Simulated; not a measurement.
hcp Be, treated with HSE06 (plane waves, PAW).

A relaxed, unreconstructed slab of the (0001) face has 6 atoms, two equal faces of 4.435 Å² each and an energy of -556.0592 eV. A bulk cell of 2 atoms with the same orientation and in-plane k mesh has -185.7336 eV. Energies are extrapolated to zero smearing.

Settings: plane-wave cutoff 500 eV, 12×12×1 k mesh (along the axes of the cell as run), Fermi–Dirac smearing 0.1 eV, scalar-relativistic PAW data made under PBE.

Worked out: γ = (E_slab − N E_bulk per atom)/2A = [-556.0592 − 6 × (-185.7336/2)]/(2 × 4.435) = 0.1287 eV/Å². With 16.022 J/m² per eV/Å² this is 2.06 J/m², or 0.57 eV per surface cell and face.

Note: exact exchange on metals is sensitive to the k mesh and can open a false gap; the run warned that the count of filled bands differs between k points; the run warned that its SCF threshold was loose for the stress; the run warned that its exchange threshold was loose for the stress.
